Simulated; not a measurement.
# Two structures, one formula

The two ends of one reaction step of CH6N2O2, closed shell (PBE0-D4/def2-TZVP).

A:

| atom | x (Å) | y (Å) | z (Å) |
| --- | --- | --- | --- |
| H1 | -0.7893 | 0.4113 | 0.4733 |
| O2 | -0.2449 | 1.1930 | 0.1163 |
| C3 | 0.8089 | 0.7138 | -0.5176 |
| O4 | 1.5818 | 1.6915 | -1.0207 |
| N5 | 1.0677 | -0.5228 | -0.6411 |
| H6 | -0.5685 | -1.4953 | 0.3925 |
| N7 | -1.3693 | -1.0806 | 0.8726 |
| H8 | 1.1719 | 2.5340 | -0.7930 |
| H9 | 1.9256 | -0.6527 | -1.1646 |
| H10 | -1.3625 | -1.3761 | 1.8401 |
| H11 | -2.2212 | -1.4163 | 0.4426 |

B:

```
11
angstrom
H -1.4453 -0.1779 0.8954
O -0.1874 1.4775 0.0749
C 0.7394 0.9208 -0.4799
O 1.7209 1.6094 -1.1060
N 0.9277 -0.4026 -0.5559
H 0.2315 -1.0013 -0.1111
N -1.4438 -1.1958 0.9215
H 1.4930 2.5397 -0.9934
H 1.7249 -0.7711 -1.0385
H -1.4546 -1.4811 1.8925
H -2.3062 -1.5178 0.5007
```

Basis: def2-TZVPP; cores frozen in the correlated methods. B3LYP uses VWN-RPA correlation.

(1) Which structure is lower at CCSD(T), and by how much? (An estimate is asked for; the value comes from the calculation.)

The T1 diagnostic stays at or below 0.013.

## Answers

(1) By the calculation: B, by 0.602 eV (electronic energy, against the other). By their contacts, A is a complex of CH₃NO₂ ([NH][C]([OH])[OH]) + NH₃ and B is a complex of CH₃NO₂ ([NH2][C]([O])[OH]) + NH₃.

All methods give the same order:

| method | E(B) − E(A) (eV) |
| --- | --- |
| SPW92 | -0.484 |
| PBE-D4 | -0.590 |
| BLYP-D4 | -0.623 |
| r2SCAN-D4 | -0.615 |
| B97M-V | -0.655 |
| PBE0-D4 | -0.619 |
| B3LYP-D4 | -0.645 |
| r2SCAN0-D4 | -0.633 |
| BHLYP-D4 | -0.684 |
| CAM-B3LYP-D4 | -0.647 |
| wB97X-V | -0.654 |
| wB97M-V | -0.630 |
| B2PLYP | -0.654 |
| PBE-QIDH | -0.637 |
| RPA on PBE | -0.590 |
| HF | -0.805 |
| MP2 | -0.623 |
| CCSD | -0.632 |
| CCSD(T) | -0.602 |

Labels in which every atom is bracketed show which atoms are joined, not bond orders.

For scale, one of the runs: CCSD(T)/def2-TZVPP, 239 basis functions, launched by `dft run in.yaml --threads 4 --pin off --events-out ev --progress --plain --max-ram 9574MiB`. The run took 3.2 min on 4 CPU threads of an Arm Neoverse V1 (shared host), with 5 GiB of host memory at its peak.
